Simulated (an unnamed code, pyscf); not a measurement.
HS–SH + SiH₂ [singlet] -> H₂Si=S + H₂S, a concerted two-bond exchange on the singlet surface: S–S, H–S broken, S–Si, H–S formed. PySCF, gas phase, ωB97X-D3(BJ)/def2-SVP geometries. Wave-function energies: unnamed code, frozen core, RHF or UHF references. In kJ/mol, from the separated reactants.

| level | barrier | reaction energy |
|---|---|---|
| M06-2X/def2-TZVP | 1.66 | -213.07 |
| PBE/def2-TZVP | -75.82 | -216.72 |
| CCSD(T)/cc-pV(D+d)Z | -9.10 | -216.49 |
| CCSDT(Q)/cc-pV(D+d)Z | -16.02 | -217.14 |
| CCSD(T)/cc-pV(T+d)Z | -19.30 | -217.88 |
| CCSD(T)/cc-pV(Q+d)Z | -26.11 | -222.83 |

In cc-pV(D+d)Z, going from CCSD(T) to CCSDT(Q) shifts the barrier by -6.92 and the reaction energy by -0.65 kJ/mol. With HF in the quadruple-zeta basis and the correlation energy extrapolated as X⁻³ from X = 3, 4, CCSD(T) gives -29.71 and -225.35; adding the double-zeta shift gives ΔE‡ = -36.63 and ΔE = -225.99 kJ/mol, without core correlation, relativity or geometry relaxation at these levels. On the reactant side the descent ends in an adduct with a S–Si contact, 100.47 kJ/mol under the separated species and 109.46 kJ/mol under the saddle at ωB97X-D3(BJ)/def2-TZVP. At PBE and at every coupled-cluster level in the table the saddle lies under the separated reactants, which points to a path from their complex (located at ωB97X-D3(BJ) alone). What is counted as formed (S–Si) is already present as a longer contact in the reactant adduct; forming that adduct is a step of its own. The products may also form a dative adduct at H₂Si=S; it and routes through it were not searched. At ωB97X-D3(BJ)/def2-TZVP the barrier from the zero used here is 8.99 kJ/mol. This is the saddle that the search found; another between the same sides may lie lower. A restricted solution here is unstable towards spin polarisation, so biradical character is likely and single-reference numbers are less safe.
